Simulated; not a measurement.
Reactions of `COC(F)S`.

Computed with an electronic-structure code on PBE0-D4/def2-TZVP structures; ΔE is electronic, products minus reactants. CCSD(T)/CBS adds triple-zeta CCSD(T) − MP2 to the extrapolated MP2 energy (def2 sets, frozen cores). This one scheme is used for every species, atoms too. For atomizations the MP2-based limit and the directly extrapolated one differ by several kJ/mol either way, and by 10 to 25 for some Ge, Se and Sn compounds, so smaller differences from it don't rank the levels. DFT in def2-TZVPP. B3LYP here is the variant with VWN-RPA as its local correlation; programs differ in this. No spin–orbit coupling; open shells (•) take unrestricted orbitals. Spin–orbit coupling would lower the free atoms: a little for C, F, O, S. Each species was taken in one conformer, which may not be the lowest.

```json
{"reaction": "`COC(F)S` → 2 C• + F• + 5 H• + O• + S•", "MP2/CBS(def2) (eV)": "38.60", "PBE-D4 (eV)": "38.93", "B3LYP-D4 (eV)": "37.67", "r2SCAN-D4 (eV)": "37.93", "CCSD(T)/CBS(def2) (eV)": "37.79"}
{"reaction": "`COC(F)S` + H₂O → `COC(O)S` + H–F", "MP2/CBS(def2) (eV)": "-0.06", "PBE-D4 (eV)": "0.02", "B3LYP-D4 (eV)": "0.04", "r2SCAN-D4 (eV)": "0.05", "CCSD(T)/CBS(def2) (eV)": "-0.01"}
{"reaction": "`COC(F)S` + NH₃ → `NC(F)S` + CH₃OH", "MP2/CBS(def2) (eV)": "0.05", "PBE-D4 (eV)": "0.03", "B3LYP-D4 (eV)": "0.05", "r2SCAN-D4 (eV)": "0.07", "CCSD(T)/CBS(def2) (eV)": "0.07"}
{"reaction": "`COC(F)S` + CH₄ → `COC(C)S` + H–F", "MP2/CBS(def2) (eV)": "-0.46", "PBE-D4 (eV)": "-0.21", "B3LYP-D4 (eV)": "-0.18", "r2SCAN-D4 (eV)": "-0.15", "CCSD(T)/CBS(def2) (eV)": "-0.35"}
{"reaction": "`COC(F)S` + H₂S → `FC(S)S` + CH₃OH", "MP2/CBS(def2) (eV)": "0.12", "PBE-D4 (eV)": "0.17", "B3LYP-D4 (eV)": "0.22", "r2SCAN-D4 (eV)": "0.25", "CCSD(T)/CBS(def2) (eV)": "0.19"}
{"reaction": "`COC(F)S` → `FCOCS`", "MP2/CBS(def2) (eV)": "-0.04", "PBE-D4 (eV)": "-0.02", "B3LYP-D4 (eV)": "-0.03", "r2SCAN-D4 (eV)": "-0.01", "CCSD(T)/CBS(def2) (eV)": "-0.04"}
{"reaction": "`COC(F)S` + CH₃OH → `COC(F)OC` + H₂S", "MP2/CBS(def2) (eV)": "-0.28", "PBE-D4 (eV)": "-0.29", "B3LYP-D4 (eV)": "-0.34", "r2SCAN-D4 (eV)": "-0.38", "CCSD(T)/CBS(def2) (eV)": "-0.33"}
{"reaction": "`COC(F)S` + H₂ → `COCF` + H₂S", "MP2/CBS(def2) (eV)": "-0.70", "PBE-D4 (eV)": "-0.66", "B3LYP-D4 (eV)": "-0.75", "r2SCAN-D4 (eV)": "-0.69", "CCSD(T)/CBS(def2) (eV)": "-0.75"}
```

Largest T1 diagnostic: 0.012, for `FC(S)S`.

Wall times of runs on species here (2 to 13 atoms): PBE-D4/def2-TZVPP single point (15 runs), 0.1 to 3 s each on 2 to 4 threads, plus one NVIDIA H100 GPU for one of the runs; B3LYP-D4/def2-TZVPP single point (15 runs), 0.1 to 5.5 s each on 2 to 4 threads, plus one NVIDIA H100 GPU for one of the runs; CCSD(T)/def2-TZVPP single point (15 runs), 0.1 s to 4.1 min each on 2 to 4 threads, plus one NVIDIA H100 GPU for one of the runs; PBE0-D4/def2-TZVP vibrational analysis (13 runs), 0.15 s to 2.5 min each on 2 to 4 threads. They ran on various AMD EPYC, Arm Neoverse and Intel Xeon processors (where recorded). Some hosts and some GPUs were shared with other jobs. The program was a development build.
